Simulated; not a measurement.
Input:

Input:
```yaml
crystal:
  periodic: [false, false, false]
  atoms:
    - {symbol: N, position_ang: [-1.06982458, 0.19432482, 0.10751560]}
    - {symbol: C, position_ang: [0.27236484, 0.31364904, -0.04785169]}
    - {symbol: O, position_ang: [1.05073958, -0.61125119, -0.08188812]}
    - {symbol: H, position_ang: [-1.47667231, -0.72197082, 0.20424856]}
    - {symbol: H, position_ang: [-1.66665177, 1.00198023, 0.12805939]}
    - {symbol: H, position_ang: [0.59199050, 1.36783209, -0.14270206]}
basis:
  gaussian:
    orbitals: def2-TZVPD
hamiltonian:
  xc: {name: CAM-B3LYP}
total_charge: 1
magnetization: {spin_polarized: true, initial_magnetization: 1}
```

Q: Which total energy does the run end on?

A: -169.52062 Eh (CAM-B3LYP/def2-TZVPD). The basis has 141 functions.
